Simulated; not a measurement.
For Si₃N₄ (P31c, No. 159), LDA (plane waves, PAW) gives:

- high-frequency dielectric constant: 4.27
- polycrystal shear modulus: 134 GPa

### Question
What does r²SCAN (PAW) give for the same quantities?

### Answer

- high-frequency dielectric constant: 4.02 (shrinks by 5.9 %)
- Voigt–Reuss–Hill shear modulus: 145 GPa (rises by 8.2 %)

Changes are worked out from the printed values.

Unless a cell is named, each level is at its own relaxed cell.

Caveats: the relaxation kept the start's symmetry, but the cell has no imaginary phonons at Γ and is mechanically stable (LDA, r²SCAN). The program's density-functional and Hartree–Fock values are scalar-relativistic unless marked +SOC, with PAW data made under PBE.
